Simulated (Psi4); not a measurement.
# ClH2MgN (SMILES [NH2][Mg][Cl]) at PBE/def2-TZVP (sweep point 3)

Aim: the energy change on altering one bond length of ClH2MgN at PBE/def2-TZVP (sweep point 3), from 2 runs. 

Program for the calculation: Psi4 1.11.

**1. The molecule**

The species is ClH2MgN (5 atoms), typed as a singlet with charge 0. As SMILES, `[NH2][Mg][Cl]`. Geometry: relaxed at PBE0-D4/def2-TZVP.

Bond lengths: N1–Mg2 1.874 Å, Mg2–Cl3 2.184 Å, N1–H4 1.009 Å, N1–H5 1.009 Å. Angles: N1–Mg2–Cl3 180.0°, Mg2–N1–H4 126.3°, Mg2–N1–H5 126.3°, H4–N1–H5 107.3°.

**2. A single-point energy at PBE/def2-TZVP (sweep point 3)**

clh2mgn.inp

```
memory 1.6 GB

molecule {
  0 1
  N     -1.16728383     1.02914485    -0.84017224
  Mg     1.18013396    -1.06164814     0.78990552
  Cl     3.91607945    -3.49750511     2.68964719
  H     -1.48853727     2.87068296    -0.46884105
  H     -2.34609498     0.52024160    -2.24877409
  units bohr
  symmetry c1
}

set {
  basis def2-TZVP
  reference rks
  puream true
  scf_type pk
  dft_radial_points 99
  dft_spherical_points 590
}

result, w = energy('pbe', return_wfn=True)
```

Launch:

```console
$ psi4 -n 1 clh2mgn.inp clh2mgn.out
```

clh2mgn.out, shortened:

```text
[...]
  Running in c1 symmetry.
[...]
  Nuclear repulsion =  105.039113356277397
[...]
  Multiplicity = 1
[...]
  Nalpha       = 19
  Nbeta        = 19
[...]
    Number of basis functions: 112
[...]
   @RKS iter   1:  -715.40307696429329   -1.27012e-02   1.07184e-02 ADIIS/DIIS
[...]
   @RKS iter  10:  -715.98417219311682   -2.55560e-08   4.84521e-07 DIIS
[...]
    Orbital Energies [Eh]
    ---------------------
    Doubly Occupied:
       1A   -100.616488     2A    -46.244970     3A    -13.933244
       4A     -9.131739     5A     -6.949874     6A     -6.947359
       7A     -6.947250     8A     -2.948914     9A     -1.743605
      10A     -1.741823    11A     -1.734454    12A     -0.722329
      13A     -0.699897    14A     -0.402323    15A     -0.322761
      16A     -0.294730    17A     -0.265926    18A     -0.265472
      19A     -0.194519
[...]
  @RKS Final Energy:  -715.98417219311682
   => Energetics <=
    Nuclear Repulsion Energy =            105.0391133562773973
    One-Electron Energy =               -1200.8806551236757514
    Two-Electron Energy =                 431.9671155433354670
    DFT Exchange-Correlation Energy =     -52.1097459690538543
    Empirical Dispersion Energy =           0.0000000000000000
    VV10 Nonlocal Energy =                  0.0000000000000000
    Total Energy =                       -715.9841721931168195
[...]
 Multipole Moments:
 ------------------------------------------------------------------------------------
     Multipole            Electronic (a.u.)      Nuclear  (a.u.)        Total (a.u.)
 ------------------------------------------------------------------------------------
 L = 1.  Multiply by 2.5417464519 to convert [e a0] to [Debye]
 Dipole X            :          4.1850467           -4.7824906           -0.5974439
 Dipole Y            :         -3.7262255            4.2572598            0.5310343
 Dipole Z            :          2.9047397           -3.3187773           -0.4140376
 Magnitude           :                                                    0.9002021
[...]
```

Wall time 18 s (1 thread of AMD EPYC 7R43 (Zen 3), shared host); peak memory 0.63 GiB.

**3. The distorted shape**

clh2mgn.in

```
memory 1600 mb

molecule geom {
  0 1
  N     -0.91027541    -0.44412154    -1.13724474
  Mg     1.43714239    -2.53491453     0.49283301
  Cl     4.17308787    -4.97077150     2.39257469
  H     -1.48853727     2.87068296    -0.46884105
  H     -2.08908656    -0.95302479    -2.54584659
  units bohr
  symmetry c1
}

set puream true
set scf_type pk
set dft_radial_points 99
set dft_spherical_points 590

energy("pbe/def2-TZVP")
```

Launch:

```console
$ psi4 -n 1 clh2mgn.in clh2mgn.out
```

clh2mgn.out, shortened:

```text
[...]
  Running in c1 symmetry.
[...]
  Nuclear repulsion =  102.578374431735512
[...]
  Multiplicity = 1
[...]
  Nalpha       = 19
  Nbeta        = 19
[...]
    Number of basis functions: 112
[...]
   @RKS iter   1:  -715.02596738913132    1.85418e-01   1.16843e-02 DIIS/ADIIS
[...]
   @RKS iter  13:  -715.85144213463309   -1.72489e-08   5.07206e-07 DIIS
[...]
    Orbital Energies [Eh]
    ---------------------
    Doubly Occupied:
       1A   -100.619690     2A    -46.254246     3A    -13.976347
       4A     -9.134886     5A     -6.953124     6A     -6.950462
       7A     -6.950354     8A     -2.957506     9A     -1.751970
      10A     -1.750192    11A     -1.743555    12A     -0.703118
      13A     -0.687245    14A     -0.351322    15A     -0.309763
      16A     -0.283357    17A     -0.268499    18A     -0.268110
      19A     -0.193946
[...]
  @RKS Final Energy:  -715.85144213463309
   => Energetics <=
    Nuclear Repulsion Energy =            102.5783744317355115
    One-Electron Energy =               -1195.8189722222300588
    Two-Electron Energy =                 429.3152688802400689
    DFT Exchange-Correlation Energy =     -51.9261132243785255
    Empirical Dispersion Energy =           0.0000000000000000
    VV10 Nonlocal Energy =                  0.0000000000000000
    Total Energy =                       -715.8514421346330892
[...]
 Multipole Moments:
 ------------------------------------------------------------------------------------
     Multipole            Electronic (a.u.)      Nuclear  (a.u.)        Total (a.u.)
 ------------------------------------------------------------------------------------
 L = 1.  Multiply by 2.5417464519 to convert [e a0] to [Debye]
 Dipole X            :          4.3568776           -4.9082145           -0.5513369
 Dipole Y            :         -4.5573817            4.9779554            0.4205737
 Dipole Z            :          2.7647663           -3.1734547           -0.4086885
 Magnitude           :                                                    0.8049105
[...]
```

Run time: 21 s. Hardware: 1 thread of AMD EPYC 7R43 (Zen 3), shared host; peak memory 0.63 GiB.

**4. Summary of results**

At PBE/def2-TZVP (sweep point 3):

| quantity | value |
| --- | --- |
| first shape: total energy | -715.98417 Eh |
| first shape: dipole moment | 2.29 D |
| first shape: HOMO energy | -5.29 eV |
| first shape: LUMO energy | -1.94 eV |
| first shape: HOMO–LUMO gap | 3.35 eV |
| distorted shape: total energy | -715.85144 Eh |
| distorted shape: dipole moment | 2.05 D |
| distorted shape: HOMO energy | -5.28 eV |
| distorted shape: LUMO energy | -3.76 eV |
| distorted shape: HOMO–LUMO gap | 1.52 eV |
| energy change with the N1–H4 bond stretched from 1.009 to 1.815 Å | 3.612 eV |

In words: One bond (distorted shape) is far stretched, which a spin-restricted single reference describes badly; a broken-symmetry solution may lie lower. With the N1–H4 bond stretched from 1.009 to 1.815 Å the energy rises by 3.61 eV (348 kJ/mol). The first shape isn't relaxed at this level, so the change isn't measured from a minimum. A restricted reference can't describe the breaking bond well at this length.
